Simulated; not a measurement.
Input file:

```yaml
crystal:
  periodic: [false, false, false]
  atoms:
    - {symbol: Zr, position_ang: [0.000000, 0.000000, 0.000000]}
    - {symbol: H, position_ang: [0.000000, 0.000000, -1.678056]}
    - {symbol: H, position_ang: [0.000000, 0.000000, 1.678056]}
basis:
  gaussian: {orbitals: def2-SVP}
magnetization: {spin_polarized: true, initial_magnetization: 0}
hamiltonian: {xc: {name: wB97M-V}}
output: {orbitals: {seedname: orbitals}}
```

```sh
$ dft run in.yaml --threads 1 --pin off --events-out ev --progress --plain --max-ram 2393MiB
```

Roughly how long does this take on 1 thread of Arm Neoverse V2, shared host, and how much host memory?

24 s wall and 0.24 GiB.

```
  # Of w^i u^j: cxij and so on, Table III.
  gx(w, u) = 1 - cx + cx01*u + cx10*w
  gss(w, u) = css00 + css04*u^4 + css10*w + css20*w^2 + css43*w^4*u^3
  gos(w, u) = cos00 + cos10*w + (cos20 + cos21*u)*w^2 + (cos60 + cos61*u)*w^6
      + integral(e_c_pw_mod_opposite_spin*gos(b97_w_opposite, b97_u_opposite)) + vv10(b, c)
423 factors; their error is unknown
128 factors; integrals over basis functions are off by at most 7.0e-5 eV
mean field evaluation 1: about -1303.2208 eV, gradient 1.1e1 eV
mean field evaluation 2: about -1304.1548 eV, gradient 3.0e0 eV
mean field evaluation 4: about -1304.2070 eV, gradient 1.5e-1 eV
mean field evaluation 8: about -1304.2141 eV, gradient 6.0e-3 eV
mean field evaluation 16: about -1304.2965 eV, gradient 6.3e-1 eV
mean field evaluation 32: about -1303.2208 eV, gradient 1.1e1 eV
mean field -1304.48572977 eV, -47.9389663570 hartree, gradient 1.4e-5 eV, S^2 0.804284; 7 other end points of the search recorded, 0 dependent functions left out
reference -1304.48577671 eV, -47.9389680818 hartree; 7, 7 occupied and 34, 34 virtual orbitals, 423 factors
Total energy: -1304.48577671 eV, -47.9389680818 hartree
```
